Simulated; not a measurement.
Eight cases of atomisation energy of first-row species (electronic energies, kJ/mol), geometries: B3LYP-D3(BJ)/def2-TZVP. Functionals by the program in def2-TZVPD; columns hold the difference against the high level (AFQMC by cisd_afqmc): A = CCSD(T)/CBS(cc-pVQZ,cc-pV5Z) + [CCSDT(Q) - CCSD(T)]/cc-pVTZ + core + X2C; B = CCSD(T)/CBS(cc-pVTZ,cc-pVQZ) + [CCSDT(Q) - CCSD(T)]/cc-pVDZ + core + X2C; C = CCSD(T)/CBS(def2-TZVPP,def2-QZVPP) + [CCSDT(Q) - CCSD(T)]/def2-QZVPP + [FCI - CCSDT(Q)]/def2-SVP. The cases were drawn at random from those of this class that have a high level and all functionals, leaving out states under which another spin lies or may lie. Left out are anions, K, Ca, elements past Kr, ionisation of Li, Na and Mg, pi-pi* triplets of linear molecules and other triplets made from a closed-shell parent. Runs that doubt their state, and full CI more than 15 mEh from coupled cluster, are set aside; a case stays where another high level and all functionals remain. AFQMC serves as high level only in triple zeta or larger, with a steady walk, a bar under 0.8 kcal/mol and agreement with other high levels or trials where they ran; where none ran, an unstable determinant or (outside 3d species) a high T1 diagnostic also bars it, so strongly correlated cases are thinned. No case was kept or dropped by the size of a functional's miss. Each difference is the functional minus the high level; affinities count positive where energy is released, gaps as the second state minus the first. Radicals and triplets start from unrestricted determinants; spin-orbit coupling is neglected. Cores are frozen in correlated methods. Rows without X2C or -DK are non-relativistic. CBS(X,Y): correlation extrapolated as X^-3, Hartree-Fock from the larger set (Q,5: extrapolated as (X+1)exp(-9√X)). A bracket is a step between two methods taken in the basis named. The functionals are non-relativistic, so their misses hold any scalar relativity. '+ core + X2C': CCSD(T) terms for core correlation (cc-pwCVTZ) and scalar relativity (cc-pVTZ-DK). Full CI freezes restricted core orbitals, also for open shells; the composite that ends in it estimates full CI at the basis-set limit. For partners of very few electrons the exact lower level stands in for a higher one. The T1 diagnostic of BeO ([Be]=[O], singlet) reaches 0.045 in the sets run. The restricted determinant of C3H2FN (N#C/C=C/F, singlet) is unstable towards broken spin symmetry in at least one set run. The restricted determinant of C5H6 (C#CC(=C)C, singlet) is unstable towards broken spin symmetry in at least one set run. The restricted determinant of Be ([Be], singlet) is unstable towards broken spin symmetry in at least one set run. The restricted determinant of C4H4O (c1ccoc1, singlet) is unstable towards broken spin symmetry in at least one set run. The restricted determinant of C5H6 (C1=CCC=C1, singlet) is unstable towards broken spin symmetry in at least one set run. The UHF reference of C2H2N3 (C1=NC=N[N]1, doublet) is spin-contaminated (<S^2> up to 0.12 over the pure value in the sets run). The UHF reference of C2H2N3 ([c]1nc[nH]n1, doublet) is spin-contaminated (<S^2> up to 0.16 over the pure value in the sets run). The determinant of C2H2N3 (C1=NC=N[N]1, doublet) is a saddle point of the SCF energy; a lower one exists, which strains HF and MP2.

```tsv
case	level	value	PBE	wB97M-V	CAM-B3LYP
C3H2FN (SMILES C(/C=C/F)#N)	B	3226.7	151.4	4.3	1.4
C2H2N3 (SMILES C1=NC=N[N]1, doublet)	B	2941.8	214.0	33.0	28.7
H5BO (SMILES B.O)	A	2212.6	-2.6	1.2	6.5
C5H6 (2-methylbut-1-en-3-yne, SMILES C#CC(=C)C)	B	4824.1	110.7	-11.0	-17.4
C2H2N3 (SMILES [c]1nc[nH]n1, doublet)	B	2906.9	224.9	28.3	32.8
BeO (SMILES [Be]=[O])	C	439.4	56.8	2.2	9.5
C4H4O (SMILES c1cocc1)	B	4166.5	146.2	2.8	-7.6
C5H6 (cyclopenta-1,3-diene, SMILES C1C=CC=C1)	B	4949.7	121.1	-4.2	-17.0
```

Over these rows, PBE: mean +127.8, mean absolute 128.5, median absolute 133.7, largest +224.9; wB97M-V: mean +7.1, mean absolute 10.9, median absolute 4.2, largest +33.0; CAM-B3LYP: mean +4.6, mean absolute 15.1, median absolute 13.2, largest +32.8 kJ/mol. PBE lies above in 7 and below in 1 of the eight.
